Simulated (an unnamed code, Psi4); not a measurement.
Molecule: 1,1-difluoroethane, C2H4F2, net charge 0, singlet state. SMILES: C(C)(F)F
Coordinates optimised at B3LYP-D3(BJ)/def2-TZVP (unnamed code):
```xyz
8

C     -1.3731    -0.0681     0.0292
C      0.0961    -0.0798     0.3399
F      0.7432    -0.9902    -0.4560
F      0.6484     1.1468     0.0727
H     -1.8004    -1.0511     0.2265
H     -1.5204     0.1851    -1.0206
H     -1.8768     0.6705     0.6524
H      0.3352    -0.3259     1.3772
```

B3LYP/6-31G* beside other levels, property by property. Conventions: 6-311+G** with 5d; 6-31G* and kin with 6d, 5d where marked; atomisation electronic, to ground-state atoms; open shells spin-unrestricted; spin-orbit terms left out; no dispersion term unless named; each state is the SCF solution reached for its charge and spin; non-relativistic; valence correlation only. Basis-set limits of correlation are two-point, X^-3; Hartree-Fock from the larger set (for Q and 5 zeta extrapolated as (X+1)exp(-9√X)). [CCSD(T)-MP2]/basis is that difference in the basis named. First-principles rows: single points at B3LYP-D3(BJ) geometries (unnamed code), with unscaled harmonic terms from B3LYP/6-31G* (unnamed code) at its own minima, enthalpies of formation by atomisation with measured atoms. Levels can end on unlike triplets.

Measured values: CRC Handbook, as tabulated in the package chemicals; NIST CCCBDB, as tabulated in the package chemicals; they hold spin-orbit and core effects, anharmonicity. Coupled cluster (unnamed code) is a level with limits of its own, used here on species with T1 under 0.025 (0.045 for open shells) and stable references: (a) RI-MP2/CBS(aug-cc-pVTZ,aug-cc-pVQZ)+[CCSD(T)-MP2]/aug-cc-pVTZ; (b) CCSD(T)/CBS(aug-cc-pVTZ,aug-cc-pVQZ); (c) CCSD(T)/CBS(cc-pVQZ,cc-pV5Z).

```csv
property,B3LYP/6-31G* (unnamed code),B3LYP/STO-3G (unnamed code),B3LYP/6-311+G** (unnamed code),wB97X-D/6-31G* (Psi4),to compare with
"vertical triplet-singlet gap, E(triplet) - E(singlet) (eV)",10.26,10.84,8.89,10.64,9.34 coupled cluster (b)
vertical ionisation energy to the doublet (eV),12.02,8.78,12.46,12.19,12.93 coupled cluster (b)
"C-H bond dissociation enthalpy at 298 K, to C[C](F)F + H atom (kcal/mol)",97.3,103.6,97.8,98.1,101.1 coupled cluster (c)
size of the dipole moment (D),2.00,1.16,2.48,2.08,2.27 measured
"C-H bond dissociation enthalpy at 298 K, to [CH2]C(F)F + H atom (kcal/mol)",103.6,130.8,102.3,105.0,104.9 coupled cluster (c)
enthalpy of formation at 298 K (kcal/mol),-120.1,-206.3,-108.7,-122.3,-118.8 measured
"C-C bond dissociation enthalpy at 298 K, to [CH3] (CH3) + F[CH]F (kcal/mol)",93.3,92.9,90.2,97.8,97.4 coupled cluster (a)
atomisation energy (kcal/mol),738.4,824.7,727.0,740.6,737.7 coupled cluster (c)
```

As the rows show:
- vertical triplet-singlet gap, E(triplet) - E(singlet): B3LYP/6-31G* lies 0.92 eV above coupled cluster.
- vertical ionisation energy to the doublet: B3LYP/6-31G* lies 0.91 eV below coupled cluster.
- C-H bond dissociation enthalpy at 298 K, to C[C](F)F + H atom: B3LYP/6-31G* lies 3.8 kcal/mol below coupled cluster.
- size of the dipole moment: B3LYP/6-31G* lies 0.27 D below the measured value.
- C-H bond dissociation enthalpy at 298 K, to [CH2]C(F)F + H atom: B3LYP/6-31G* lies 1.3 kcal/mol below coupled cluster.
- enthalpy of formation at 298 K: B3LYP/6-31G* lies 1.3 kcal/mol below the measured value.
- C-C bond dissociation enthalpy at 298 K, to [CH3] (CH3) + F[CH]F: B3LYP/6-31G* lies 4.1 kcal/mol below coupled cluster.
- atomisation energy: B3LYP/6-31G* lies 0.7 kcal/mol above coupled cluster.

The properties are those with a value to compare with, at most eight drawn at random. No case is left out for the size of its miss. Left out are saddle points of the reference geometry, anions that the best level run finds unbound, excited spin states, species near biochemistry, 298 K rows of species without real B3LYP wavenumbers, cases with under five habitual levels, runs that failed or that the program found above a lower state of the same kind, table entries that another table contradicts, and a share of species set aside by lot.
